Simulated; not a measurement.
fcc Sr, treated with LDA (PAW).

Settings: plane-wave cutoff 520 eV, 18×18×18 k mesh, Fermi–Dirac smearing 0.1 eV, perturbation theory, force constants from a 6×6×6 q mesh, scalar-relativistic PAW data made under PBE.

Quasi-harmonic isothermal bulk modulus against temperature at zero pressure (zero-point motion included); the last value is withheld.

| T (K) | isothermal bulk modulus (GPa) |
|---|---|
| 300 | 13.0 |
| 400 | 12.5 |
| 500 | 12.1 |
| 600 | 11.6 |
| 700 | 11.2 |
| 800 | ? |

Fit a straight line to the rows shown and predict the value at 800 K.

Means: 500 K and 12.08 GPa. Σ(T − T̄)(y − ȳ) = -450.0 and Σ(T − T̄)² = 100000, so the slope is -0.0045 GPa/K. At 800 K: 12.08 + (-0.0045) × 300 = 10.7 GPa. The run gives 10.7 GPa.

Anharmonicity beyond the change of volume is left out.
